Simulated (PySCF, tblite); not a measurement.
# C2H4Si: metal-cation adducts, part 3 of 3

tblite 0.8.0 and PySCF 2.14.0. Atoms count from 0. The steps go on from the part before.

### 23 Geometry optimisation at PBE0-D3(BJ)/def2-SVP

This step treats C₂H₄LiSi+, `C#C[SiH3].[Li+]`.

Job settings and geometry (Å):

```
{"job": {"xc": "PBE0", "basis": "def2-SVP", "d3": "d3bj", "grid": 1, "kind": "geom"}, "charge": 1, "multiplicity": 1}
C      2.022955    -0.210852    -0.093870
C      0.832912     0.058333     0.003658
Si    -1.030283     0.146160     0.275463
H      3.060514    -0.514908    -0.153529
H     -1.615453     0.582767    -1.028532
H     -1.434105    -1.230274     0.678678
H     -1.249298     1.177555     1.331850
Li     1.658764     1.928382    -0.851300
```

Output:

```text
step   0  E = -374.96203167  max force = 0.002677
step   1  E = -374.96142390  max force = 0.011638
step   2  E = -374.96205129  max force = 0.008157
step   3  E = -374.95816543  max force = 0.029159
step   4  E = -374.96187878  max force = 0.010700
step   5  E = -374.96218973  max force = 0.002523
step   6  E = -374.96228108  max force = 0.001440
step   7  E = -374.96235754  max force = 0.000924
step   8  E = -374.96246831  max force = 0.002248
step   9  E = -374.96249819  max force = 0.000449
step  10  E = -374.96253964  max force = 0.001756
step  11  E = -374.96267569  max force = 0.005193
step  12  E = -374.96281194  max force = 0.007432
step  13  E = -374.96295432  max force = 0.005108
step  14  E = -374.96317693  max force = 0.002612
step  15  E = -374.96320639  max force = 0.001876
step  16  E = -374.96325690  max force = 0.000510
step  17  E = -374.96326769  max force = 0.000554
step  18  E = -374.96331361  max force = 0.000999
step  19  E = -374.96334499  max force = 0.001148
step  20  E = -374.96342712  max force = 0.001186
step  21  E = -374.94570348  max force = 0.043059
step  22  E = -374.96296312  max force = 0.003109
step  23  E = -374.96345997  max force = 0.001568
step  24  E = -374.96341496  max force = 0.001671
step  25  E = -374.96351917  max force = 0.000588
step  26  E = -374.96353977  max force = 0.000331
step  27  E = -374.96354840  max force = 0.000216
optimisation converged
```

It took 44 s on 1 thread of Arm Neoverse V1, shared host.

Step by step: (the energy doesn't fall at every step)

```tsv
step	energy from step 0 (eV)	largest force component (eV/Å)
0	0.0000	0.1377
1	0.0165	0.5985
2	-0.0005	0.4194
3	0.1052	1.4994
4	0.0042	0.5502
5	-0.0043	0.1297
6	-0.0068	0.0740
7	-0.0089	0.0475
8	-0.0119	0.1156
9	-0.0127	0.0231
10	-0.0138	0.0903
11	-0.0175	0.2670
12	-0.0212	0.3822
13	-0.0251	0.2627
14	-0.0312	0.1343
15	-0.0320	0.0965
16	-0.0333	0.0262
17	-0.0336	0.0285
18	-0.0349	0.0514
19	-0.0357	0.0590
20	-0.0380	0.0610
21	0.4443	2.2142
22	-0.0253	0.1599
23	-0.0389	0.0806
24	-0.0376	0.0859
25	-0.0405	0.0302
26	-0.0410	0.0170
27	-0.0413	0.0111
```

Distances of close pairs at the start and the end, largest changes first:

```tsv
bond	before (Å)	after (Å)	change (Å)
Si2–Li7	3.417	2.857	-0.561
C0–Li7	2.298	2.459	+0.160
C1–Li7	2.216	2.159	-0.057
C1–Si2	1.885	1.862	-0.023
Si2–H4	1.494	1.515	+0.020
Si2–H6	1.493	1.480	-0.012
Si2–H5	1.490	1.480	-0.010
C0–C1	1.224	1.222	-0.002
```

The end geometry stands in the next job.

```tsv
at the end point	value
point group (found at 0.08 Å tolerance)	Cs
rotational constants (GHz, main isotopes)	15.063, 4.484, 3.614
```

### 24 Harmonic vibrations (C2H4LiSi+): PBE0-D3(BJ)/def2-SVP

Job settings and geometry (Å):

```
{"job": {"xc": "PBE0", "basis": "def2-SVP", "d3": "d3bj", "grid": 2, "kind": "hessian"}, "charge": 1, "multiplicity": 1}
C      2.123564    -0.167737     0.108493
C      0.914928    -0.026109     0.218038
Si    -0.923718     0.224260     0.371921
H      3.192896    -0.324876     0.057487
H     -1.153524     1.118681    -0.828898
H     -1.627830    -1.063011     0.176443
H     -1.224402     0.971965     1.613725
Li     0.943053     1.204559    -1.555396
```

Output:

```text
coarse grid: 7352 points
cycle   1  E = -374.8943258627  dE =  3.329e-01  |g| = 2.767e-01  |ddm| = 2.790e+00
cycle   2  E = -374.8910666040  dE =  3.259e-03  |g| = 3.004e-01  |ddm| = 6.568e-01
cycle   3  E = -374.9119693723  dE = -2.090e-02  |g| = 1.232e-01  |ddm| = 3.339e-01
cycle   4  E = -374.9158647768  dE = -3.895e-03  |g| = 2.262e-02  |ddm| = 1.108e-01
cycle   5  E = -374.9160183235  dE = -1.535e-04  |g| = 3.651e-03  |ddm| = 2.683e-02
cycle   6  E = -374.9160230172  dE = -4.694e-06  |g| = 4.160e-04  |ddm| = 5.243e-03
final grid: 66680 points
cycle   7  E = -374.9635415532  dE = -3.822e-05  |g| = 3.596e-03  |ddm| = 1.913e-02
cycle   8  E = -374.9635348255  dE =  6.728e-06  |g| = 6.314e-03  |ddm| = 8.352e-03
cycle   9  E = -374.9635450442  dE = -1.022e-05  |g| = 1.177e-03  |ddm| = 5.442e-03
cycle  10  E = -374.9635454358  dE = -3.916e-07  |g| = 1.756e-04  |ddm| = 1.184e-03
cycle  11  E = -374.9635454478  dE = -1.195e-08  |g| = 2.292e-05  |ddm| = 2.552e-04
cycle  12  E = -374.9635454482  dE = -4.964e-10  |g| = 5.850e-06  |ddm| = 6.706e-05
cycle  13  E = -374.9635454483  dE = -1.830e-11  |g| = 1.354e-06  |ddm| = 1.426e-05
converged SCF energy = -374.9635454483

mode    cm-1
  1     106.1
  2     177.3
  3     216.5
  4     238.8
  5     392.4
  6     603.6
  7     654.2
  8     696.9
  9     766.8
 10     805.0
 11     898.6
 12     919.4
 13     955.1
 14    2119.0
 15    2136.0
 16    2301.4
 17    2326.9
 18    3418.2
ZPE 118.027  H(298)-E 136.853  G(298)-E 42.976 kJ/mol  S 314.87 J/(mol K)
```

It took 47 s on 1 thread of Arm Neoverse V1, shared host; peak memory 1.2 GiB.

Zero-point energy 118.03 kJ/mol (xTB gave 108.57).

### 25 Single point (C₂H₄LiSi+): wB97X-D3(BJ)/def2-TZVP

Geometry: PBE0-D3(BJ)/def2-SVP.

Settings changed since step 24:

```diff
@@ -1,2 +1,2 @@
-{"job": {"xc": "PBE0", "basis": "def2-SVP", "d3": "d3bj", "grid": 2, "kind": "hessian"}, "charge": 1, "multiplicity": 1}
+{"job": {"kind": "sp", "xc": "wB97X", "basis": "def2-TZVP", "d3": "d3bj", "grid": 2}, "charge": 1, "multiplicity": 1}
 C      2.123564    -0.167737     0.108493
```

Output:

```text
coarse grid: 7352 points
cycle   1  E = -375.4448185171  dE =  3.633e-01  |g| = 2.942e-01  |ddm| = 2.264e+00
cycle   2  E = -375.4710304172  dE = -2.621e-02  |g| = 1.463e-01  |ddm| = 5.301e-01
cycle   3  E = -375.4750210653  dE = -3.991e-03  |g| = 5.937e-02  |ddm| = 2.420e-01
cycle   4  E = -375.4757858388  dE = -7.648e-04  |g| = 2.811e-02  |ddm| = 8.584e-02
cycle   5  E = -375.4759841331  dE = -1.983e-04  |g| = 3.591e-03  |ddm| = 3.155e-02
cycle   6  E = -375.4759891634  dE = -5.030e-06  |g| = 8.048e-04  |ddm| = 7.867e-03
final grid: 66680 points
cycle   7  E = -375.4723221683  dE = -4.130e-05  |g| = 2.093e-03  |ddm| = 8.064e-02
cycle   8  E = -375.4723231957  dE = -1.027e-06  |g| = 1.192e-03  |ddm| = 8.232e-03
cycle   9  E = -375.4723234920  dE = -2.963e-07  |g| = 7.208e-04  |ddm| = 1.107e-03
cycle  10  E = -375.4723236505  dE = -1.585e-07  |g| = 1.526e-04  |ddm| = 8.044e-04
cycle  11  E = -375.4723236704  dE = -1.984e-08  |g| = 6.189e-05  |ddm| = 3.338e-04
cycle  12  E = -375.4723236760  dE = -5.620e-09  |g| = 2.095e-05  |ddm| = 2.254e-04
converged SCF energy = -375.4723236760
```

Run time: 3.8 s. Hardware: 1 thread of Arm Neoverse V1, shared host; peak memory 0.58 GiB.

### 26 Single point (Li+): wB97X-D3(BJ)/def2-TZVP

Geometry: atom.

Job settings and geometry (Å):

```
{"job": {"kind": "sp", "xc": "wB97X", "basis": "def2-TZVP", "d3": "d3bj", "grid": 2}, "charge": 1, "multiplicity": 1}
Li     0.000000     0.000000     0.000000
```

Output:

```text
coarse grid: 1080 points
cycle   1  E = -7.2874972946  dE =  1.540e-01  |g| = 2.056e-02  |ddm| = 6.528e-01
cycle   2  E = -7.2875264556  dE = -2.916e-05  |g| = 2.064e-03  |ddm| = 5.716e-03
cycle   3  E = -7.2875267093  dE = -2.538e-07  |g| = 5.540e-05  |ddm| = 5.954e-04
final grid: 10848 points
cycle   4  E = -7.2878803932  dE = -2.973e-07  |g| = 2.101e-04  |ddm| = 1.080e-03
cycle   5  E = -7.2878803950  dE = -1.788e-09  |g| = 1.228e-05  |ddm| = 3.298e-05
converged SCF energy = -7.2878803950
```

Wall time 0.06 s (1 thread of Arm Neoverse V1, shared host).

### 27 Metal-cation adducts: wB97X-D3(BJ)/def2-TZVP

This step combines the energies above: geometries from PBE0-D3(BJ)/def2-SVP, zero-point and thermal terms from PBE0-D3(BJ)/def2-SVP.

Job settings and geometry (Å):

```
{"job": {"kind": "mc", "partners": ["Ag+", "Ga+", "Li+"], "geom": {"xc": "PBE0", "basis": "def2-SVP", "d3": "d3bj", "grid": 1}, "hess": 1, "level": {"xc": "wB97X", "basis": "def2-TZVP", "d3": "d3bj"}}, "charge": 0, "multiplicity": 1}
C      1.964733    -0.104413    -0.082987
C      0.756322    -0.040172     0.043298
Si    -1.064974     0.059310     0.232640
H      3.033323    -0.160945    -0.194497
H     -1.668501     0.580176    -1.028227
H     -1.609997    -1.299058     0.520918
H     -1.398446     0.978109     1.359570
```

Output (the driver's rows laid out field by field):

```text
metal-cation adducts, wB97X-D3(BJ)/def2-TZVP // PBE0-D3(BJ)/def2-SVP

row 1
  formula                 C2H4AgSi
  charge                  1
  multiplicity            1
  smiles                  C#C[SiH3].[Ag+]
  kept                    yes
  pieces                  1
  point_group             C1
  partner                 Ag+
  start_atom              0
  bound_to                0 C 2.328; 1 C 2.309
  nearest                 1 C 2.309
  parent_bonds_kept       yes
  electronic              162.81
  enthalpy                162.46
  free_energy             136.59

row 2
  formula                 C2H4GaSi
  charge                  1
  multiplicity            1
  smiles                  C#C[SiH3].[Ga+]
  kept                    yes
  pieces                  2
  point_group             Cs
  partner                 Ga+
  start_atom              0
  nearest                 4 H 2.473
  parent_bonds_kept       yes
  electronic              110.51
  enthalpy                110.33
  free_energy             84.87
  partner_charge          0.712

row 3
  formula                 C2H4LiSi
  charge                  1
  multiplicity            1
  smiles                  C#C[SiH3].[Li+]
  kept                    yes
  pieces                  1
  point_group             Cs
  partner                 Li+
  start_atom              0
  bound_to                1 C 2.159
  nearest                 1 C 2.159
  parent_bonds_kept       yes
  electronic              124.34
  enthalpy                122.81
  free_energy             97.16
  partner_charge          0.919
```

It took 7.8 min on 1 thread of Arm Neoverse V1, shared host.

Energy given off on binding (kJ/mol, gas phase, 298 K for the thermal columns):

```tsv
partner	nearest atom	electronic	enthalpy	free energy
Ag+	C1, 2.31 Å	162.8	162.5	136.6
Ga+	H4, 2.47 Å	110.5	110.3	84.9
Li+	C1, 2.16 Å	124.3	122.8	97.2
```

### 28 Outcome

The summary covers parts 1 to 3.

| quantity | value |
| --- | --- |
| strongest single infrared mode (GFN2-xTB) | 794 cm⁻¹, 488 km/mol |
| zero-point energy (GFN2-xTB) | 26.0 kcal/mol |
| point group | C3v |
| rotational constants (main isotopes) | 84.51, 4.77, 4.77 GHz |
| surface potential, least and greatest | -0.69 V and 1.73 V |
| binding enthalpy (−ΔH), Ag+ (wB97X-D3(BJ)/def2-TZVP) | 162.5 kJ/mol |
| binding enthalpy (−ΔH), Ga+ (wB97X-D3(BJ)/def2-TZVP) | 110.3 kJ/mol |
| binding enthalpy (−ΔH), Li+ (wB97X-D3(BJ)/def2-TZVP) | 122.8 kJ/mol |

**Reading.** No mode is imaginary among the 15: a minimum at this level. The strongest single mode, at 794 cm⁻¹, moves mainly H4, H5 and H6. Unscaled tight-binding wavenumbers are off by several per cent, some by more. Its intensities can rank the bands wrongly. The optimisation took 2 steps and gained 0.048 eV; among the close pairs (by a distance rule), Si2–H6 changed most, from 1.465 to 1.492 Å (PBE0/def2-SVP). Steps that list no spin-orbit terms leave them out, which matters at and beside the heavy atoms. At wB97X-D3(BJ)/def2-TZVP the binding enthalpy (−ΔH) runs from 110.3 kJ/mol (Ga+) to 162.5 kJ/mol (Ag+).
